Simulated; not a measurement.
Isolated molecules relaxed with PBE0-D4/def2-TZVP; ΔE leaves out vibrations. CCSD(T)/CBS adds triple-zeta CCSD(T) − MP2 to the extrapolated MP2 energy (def2 sets, frozen cores). Each species was taken in one conformer, which may not be the lowest.

Consider the substitution at a C–S bond: `CCSSC` + `C=C(O)Cl` → `C=C(Cl)OC` + `CCSS`.

`CCSSC`:

Z-matrix (Å, degrees):
```
C
C 1 1.512
H 1 1.094 2 110.5
H 1 1.092 2 110.5 3 119.6
H 1 1.092 2 111.0 3 -120.4
S 2 1.816 1 114.1 3 -179.9
H 2 1.095 1 111.5 3 63.6
H 2 1.092 1 111.8 3 -56.2
S 6 2.028 2 103.8 1 65.0
C 9 1.805 6 103.2 2 86.4
H 10 1.090 9 111.3 6 -64.8
H 10 1.093 9 106.3 6 176.7
H 10 1.089 9 110.5 6 58.1
```

`C=C(O)Cl`:

Z-matrix (Å, degrees):
```
C
C 1 1.327
H 1 1.078 2 120.8
H 1 1.083 2 120.4 3 -180.0
O 2 1.343 1 127.4 3 180.0
Cl 2 1.717 1 122.4 3 -0.0
H 5 0.964 2 108.5 1 -0.0
```

`C=C(Cl)OC`:

```xyz
10

C    -1.172   -0.084    1.475
C    -0.189   -0.394    0.645
Cl    1.345   -0.971    1.248
O    -0.313   -0.370   -0.685
C     0.692    0.310   -1.422
H    -2.106    0.282    1.068
H    -1.064   -0.214    2.540
H     0.380    0.266   -2.463
H     1.662   -0.178   -1.306
H     0.765    1.353   -1.101
```

`CCSS`:

```xyz
10

C    -0.786   -0.718    0.332
C    -0.458    0.757    0.289
S     0.603    1.247   -1.097
S     2.387    0.368   -0.657
H    -1.452   -0.938    1.171
H    -1.275   -1.040   -0.590
H     0.122   -1.310    0.465
H    -1.359    1.362    0.136
H     0.011    1.095    1.215
H     2.206   -0.823   -1.262
```

| species | CCSD(T)/CBS(def2) energy (Eh) |
| --- | --- |
| `CCSSC` | -914.53322 |
| `C=C(O)Cl` | -612.82898 |
| `C=C(Cl)OC` | -652.07347 |
| `CCSS` | -875.27138 |

Problem. Work out ΔE.

Solution. ΔE = (-652.07347) + (-875.27138) − (-914.53322) − (-612.82898) = 0.01735 Eh = +10.9 kcal/mol.

Largest T1 diagnostic among the species: 0.011.

In def2-TZVPP, CCSD(T) changes the Hartree–Fock value by +1.7 kcal/mol (the triples alone add +0.3 kcal/mol) and MP2 changes it by +3.5 kcal/mol.

Wall times of runs on species here (7 to 13 atoms): PBE0-D4/def2-TZVPP single point (4 runs), 1.4 to 4.5 s each; PBE0-D4/def2-TZVP relaxation (4 runs), 10 to 42 s each; CCSD(T)/def2-TZVPP single point (4 runs), 20 s to 2.2 min each; PBE0-D4/def2-TZVP vibrational analysis (3 runs), 44 s to 3.1 min each. They ran on 2 to 4 threads of various Arm Neoverse and Intel Xeon processors. The hosts were shared, and the program was a development build.
